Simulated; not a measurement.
A set of related cells and their lattice constants.

Cell A: Al9GaN10 (P3m1), 20 atoms in the cell; this is a structure built by hand that this text hasn't matched to a measured one, k-point mesh 12×12×2 on the run's own vectors.
```xyz
20
Lattice="3.1385 0.0000 0.0000 -1.5692 2.7180 0.0000 0.0000 0.0000 25.2248" Properties=species:S:1:pos:R:3 pbc="T T T"
Al     0.0000     1.8120    -0.0009
N      0.0000     1.8120     1.9117
Al     1.5692     0.9060     2.5063
N      1.5692     0.9060     4.4192
Al     0.0000     1.8120     5.0141
N      0.0000     1.8120     6.9271
Al     1.5692     0.9060     7.5191
N      1.5692     0.9060     9.4323
Ga     0.0000     1.8120    10.1134
N      0.0000     1.8120    12.1013
Al     1.5692     0.9060    12.6861
N      1.5692     0.9060    14.5998
Al     0.0000     1.8120    15.1947
N      0.0000     1.8120    17.1074
Al     1.5692     0.9060    17.7023
N      1.5692     0.9060    19.6146
Al     0.0000     1.8120    20.2095
N      0.0000     1.8120    22.1219
Al     1.5692     0.9060    22.7167
N      1.5692     0.9060    24.6291
```

Cell B: Al4GaN5 (P3m1), 20 atoms in the cell; this is a structure built by hand that this text hasn't matched to a measured one, k-point mesh 12×12×2 on the run's own vectors.
```
CELL_PARAMETERS angstrom
      3.14729     0.00000     0.00000
     -1.57365     2.72564     0.00000
      0.00000     0.00000    25.33119
ATOMIC_POSITIONS crystal
  Al 0.33333 0.66667 0.99992
  N  0.33333 0.66667 0.07541
  Al 0.66667 0.33333 0.09876
  N  0.66667 0.33333 0.17424
  Al 0.33333 0.66667 0.19760
  N  0.33333 0.66667 0.27309
  Al 0.66667 0.33333 0.29635
  N  0.66667 0.33333 0.37186
  Ga 0.33333 0.66667 0.39845
  N  0.33333 0.66667 0.47669
  Ga 0.66667 0.33333 0.50299
  N  0.66667 0.33333 0.58154
  Al 0.33333 0.66667 0.60451
  N  0.33333 0.66667 0.68005
  Al 0.66667 0.33333 0.70340
  N  0.66667 0.33333 0.77889
  Al 0.33333 0.66667 0.80224
  N  0.33333 0.66667 0.87773
  Al 0.66667 0.33333 0.90108
  N  0.66667 0.33333 0.97657
```

Cell C: Al7Ga3N10 (P3m1), 20 atoms in the cell; this is a structure built by hand that this text hasn't matched to a measured one, k-point mesh 12×12×2 on the run's own vectors.
```xyz
20
Lattice="3.1562 0.0000 0.0000 -1.5781 2.7334 0.0000 0.0000 0.0000 25.4440" Properties=species:S:1:pos:R:3 pbc="T T T"
Al     1.5781     0.9111    -0.0053
N      1.5781     0.9111     1.9057
Al     0.0000     0.0000     2.4956
N      0.0000     0.0000     4.4067
Al     1.5781     0.9111     4.9945
N      1.5781     0.9111     6.9063
Ga     0.0000     0.0000     7.5774
N      0.0000     0.0000     9.5587
Ga     1.5781     0.9111    10.2191
N      1.5781     0.9111    12.2013
Ga     0.0000     0.0000    12.8651
N      0.0000     0.0000    14.8540
Al     1.5781     0.9111    15.4340
N      1.5781     0.9111    17.3464
Al     0.0000     0.0000    17.9364
N      0.0000     0.0000    19.8474
Al     1.5781     0.9111    20.4371
N      1.5781     0.9111    22.3482
Al     0.0000     0.0000    22.9379
N      0.0000     0.0000    24.8489
```

Computed with an electronic-structure code (plane waves, PAW), the program's default PAW set. Each column's cells are at rest at that level. No structure search was made; lower ones may exist. Larger cells are relaxed from a start prepared with the learned potential CHGNet, on a coarser mesh till forces fall under 0.03 eV/Å, which some starts already meet. The meshes named are those of the closing points. Distinct lengths of the conventional cell; for sheets those of the run's cell.

Values (Å):

```csv
system,PBE,r2SCAN (own geometry)
A,"3.138, 25.225","3.114, 25.010"
B,"3.147, 25.331","3.122, 25.114"
C,"3.156, 25.444","3.130, 25.219"
```

With PBE the first length is lowest for A and highest for C. With r2SCAN (own geometry) the first length is lowest for A and highest for C.

The program is a code for electronic structure.
